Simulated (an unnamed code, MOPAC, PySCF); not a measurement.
Quantity: isomer energy relative to the lowest isomer of its set, in kcal/mol, for 18 gas-phase cases. Each level is set beside frozen-core CCSD(T)/cc-pVTZ (unnamed code) at the same geometry; that level has limits of its own, so these are differences and not errors against nature. The cases were drawn at random from main-group species without core potentials whose T1 diagnostic is under 0.02 (0.04 for open shells) and whose DFT solution showed no instability where it was tested. HF, MP2 and DFT values come from PySCF or the unnamed code, semi-empirical ones (differences of heats of formation) from MOPAC.

```csv
case,reference level,PBE-D3(BJ)/def2-TZVP
`[H]/N=C\CC` (C–C–C–N torsion 122°) against `CC(C)=N`,5.74,6.37
`CC#CN` against `[H]/N=C\C=C` (C–C–C–N torsion 180°),18.2,16.9
`[H]/B=C/C` against `BC=C`,18.3,15.4
`CC=C=N` against `[H]/N=C\C=C` (C–C–C–N torsion 180°),6.64,2.32
`CNC` against `CCN`,8.07,7.34
`[H]/N=C\C#C` against `C=CC#N`,34.6,32.5
`C=C1C=C1` against `C#CC=C`,24.4,17.5
`CSC` against `CCS` (C–C–S–H torsion 62°),2.26,0.94
`B[SiH2]C` against `BC[SiH3]`,10.5,10.2
`C=CN` against `[H]/N=C/C`,4.21,2.03
`C/C=N\C` against `CC(C)=N`,12.4,11.1
`C1=CNC1` against `[H]/N=C\C=C` (C–C–C–N torsion 180°),21.6,18.4
`C=C=C=C` against `C#CC=C`,8.23,0.96
`C=C=C=N` against `C=CC#N`,40.7,29.8
`B[SiH2]B` against `BB[SiH3]`,6.53,9.20
`C=CN=C` (C–C–N–C torsion 180°) against `[H]/N=C\C=C` (C–C–C–N torsion 180°),6.61,5.87
`C[SiH]=[SiH2]` against `C1[SiH2][SiH2]1`,5.43,5.76
`C=NCC` (C–N–C–C torsion 121°) against `CC(C)=N`,12.4,12.9
```

```json
[
 {"level": "frozen-core CCSDT(Q)/6-31g", "cases": "18", "mean signed difference": "+1.04", "mean absolute difference": "3.50", "largest": "+16.1"},
 {"level": "frozen-core CCSD(T)/6-31g", "cases": "18", "mean signed difference": "+1.04", "mean absolute difference": "3.48", "largest": "+15.9"},
 {"level": "frozen-core CCSD(T)/cc-pVDZ", "cases": "18", "mean signed difference": "+0.51", "mean absolute difference": "1.40", "largest": "+3.60"},
 {"level": "B3LYP-D3(BJ)/def2-TZVP", "cases": "11", "mean signed difference": "-1.73", "mean absolute difference": "2.11", "largest": "-6.57"},
 {"level": "B3LYP/cc-pVTZ", "cases": "18", "mean signed difference": "-1.24", "mean absolute difference": "1.76", "largest": "-7.12"},
 {"level": "BLYP/cc-pVTZ", "cases": "18", "mean signed difference": "-1.61", "mean absolute difference": "2.35", "largest": "-10.0"},
 {"level": "CAM-B3LYP/cc-pVTZ", "cases": "18", "mean signed difference": "-0.91", "mean absolute difference": "1.52", "largest": "-4.20"},
 {"level": "HSE06/cc-pVTZ", "cases": "18", "mean signed difference": "-1.96", "mean absolute difference": "2.50", "largest": "-7.64"},
 {"level": "LC-ωPBE/cc-pVTZ", "cases": "18", "mean signed difference": "-1.42", "mean absolute difference": "2.62", "largest": "-9.59"},
 {"level": "LDA/cc-pVTZ", "cases": "18", "mean signed difference": "-3.40", "mean absolute difference": "4.46", "largest": "-14.3"},
 {"level": "PBE-D3(BJ)/def2-TZVP", "cases": "18", "mean signed difference": "-2.30", "mean absolute difference": "2.76", "largest": "-10.9"},
 {"level": "PBE/cc-pVTZ", "cases": "18", "mean signed difference": "-2.49", "mean absolute difference": "2.87", "largest": "-11.3"},
 {"level": "PBE0-D3(BJ)/def2-TZVP", "cases": "7", "mean signed difference": "+0.70", "mean absolute difference": "1.04", "largest": "+2.50"},
 {"level": "PBE0/cc-pVTZ", "cases": "18", "mean signed difference": "-1.93", "mean absolute difference": "2.48", "largest": "-7.64"},
 {"level": "r2SCAN/cc-pVTZ", "cases": "18", "mean signed difference": "-1.55", "mean absolute difference": "2.31", "largest": "-8.99"},
 {"level": "r2SCAN0/cc-pVTZ", "cases": "18", "mean signed difference": "-1.31", "mean absolute difference": "2.18", "largest": "-6.81"},
 {"level": "B3LYP/3-21G", "cases": "18", "mean signed difference": "-2.06", "mean absolute difference": "4.32", "largest": "+9.35"},
 {"level": "B3LYP/6-311+G**", "cases": "18", "mean signed difference": "-1.18", "mean absolute difference": "1.67", "largest": "-7.09"},
 {"level": "B3LYP/6-31G*", "cases": "18", "mean signed difference": "-1.49", "mean absolute difference": "2.33", "largest": "-6.34"},
 {"level": "B3LYP/LANL2DZ", "cases": "4", "mean signed difference": "-3.96", "mean absolute difference": "3.96", "largest": "-7.69"},
 {"level": "BP86/6-31G*", "cases": "18", "mean signed difference": "-2.49", "mean absolute difference": "3.02", "largest": "-8.98"},
 {"level": "M06-2X/6-31G*", "cases": "18", "mean signed difference": "-1.52", "mean absolute difference": "2.27", "largest": "-8.06"},
 {"level": "PBE/6-31G*", "cases": "18", "mean signed difference": "-2.67", "mean absolute difference": "3.19", "largest": "-9.19"},
 {"level": "SVWN5/6-31G*", "cases": "18", "mean signed difference": "-3.70", "mean absolute difference": "4.33", "largest": "-12.6"},
 {"level": "frozen-core MP2/6-31G*", "cases": "18", "mean signed difference": "+0.56", "mean absolute difference": "1.94", "largest": "+6.94"},
 {"level": "HF/3-21G", "cases": "18", "mean signed difference": "-0.10", "mean absolute difference": "4.78", "largest": "+15.7"},
 {"level": "HF/6-31G*", "cases": "18", "mean signed difference": "+1.08", "mean absolute difference": "2.54", "largest": "+8.28"},
 {"level": "HF/STO-3G", "cases": "18", "mean signed difference": "+0.62", "mean absolute difference": "8.67", "largest": "+23.9"},
 {"level": "AM1", "cases": "18", "mean signed difference": "-0.25", "mean absolute difference": "5.49", "largest": "+11.5"},
 {"level": "PM3", "cases": "18", "mean signed difference": "-2.35", "mean absolute difference": "6.16", "largest": "+20.5"},
 {"level": "PM6", "cases": "18", "mean signed difference": "+1.04", "mean absolute difference": "8.82", "largest": "+33.0"},
 {"level": "PM7", "cases": "18", "mean signed difference": "-2.61", "mean absolute difference": "4.82", "largest": "+12.6"}
]
```

PBE-D3(BJ)/def2-TZVP lies farthest off for `C=C=C=N` against `C=CC#N` (-10.9 kcal/mol); `C=C=C=C` against `C#CC=C` (-7.27 kcal/mol); `C=C1C=C1` against `C#CC=C` (-6.83 kcal/mol). It lies closest for `B[SiH2]C` against `BC[SiH3]` (-0.32 kcal/mol); `C[SiH]=[SiH2]` against `C1[SiH2][SiH2]1` (+0.33 kcal/mol); `C=NCC` (C–N–C–C torsion 121°) against `CC(C)=N` (+0.49 kcal/mol).
